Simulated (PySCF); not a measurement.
C2H4, SMILES C=C. Heavy atoms are numbered as in [CH2:1]=[CH2:2]. Hydrogens are named by the atom that carries them.

Geometry optimised at r2SCAN-D4/def2-TZVP.

The numbers are results of HF/def2-TZVPD run with PySCF, not measurements.

ESP charges are fitted to the potential on shells at 1.4 to 2.0 van der Waals radii. Atomic charges (e), one atom of each kind:

```tsv
atom	IAO	ESP fit	meta-Löwdin
C1 (CH2)	-0.28	-0.39	___
H on C1	0.14	0.20	___
```

Question: What belongs in the gaps? (Estimate from the structure and the level; the computed values follow.)

Answer: 
- C1 (CH2), meta-Löwdin: -0.21
- H on C1, meta-Löwdin: 0.11
